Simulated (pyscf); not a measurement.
Routes from H₃Si–AsH–SiH₃

Candidate steps break at most two bonds and form at most two. Each was searched with GFN2-xTB (tblite) first. Optimised with ωB97X-D3(BJ)/def2-SVP in PySCF. Energies: ωB97M-D3(BJ)/def2-TZVP, kcal/mol, from the reactant's lowest minimum found, singlet surface; ΔG‡ with ideal gas, 1 atm, RRHO with modes under 100 cm⁻¹ raised to 100, one conformer, R ln 2 for chiral ones without a mode under 150 cm⁻¹.

```
products                  type   ΔE‡     ΔE  ΔG‡ 298 K  ΔG‡ 900 K  ν‡ (cm⁻¹)
-----------------  -----------  ----  -----  ---------  ---------  ---------
H₂Si=AsH + SiH₄    elimination  57.8  +38.6       58.2       62.0       443i
H₂Si=As–SiH₃ + H₂  elimination  59.6  +34.0       58.7       61.2      1258i
```

Candidates for which no direct saddle was found, with how the search ended (this doesn't prove that none exists):
- H₃Si–SiH₂–AsH₂: saddle search did not converge

Plain bond fissions and candidates not yet searched are not listed, and one of them may be faster. Each barrier is that of the saddle found; lower ones may exist. Elements up to Kr have no core potential and no relativistic terms here.
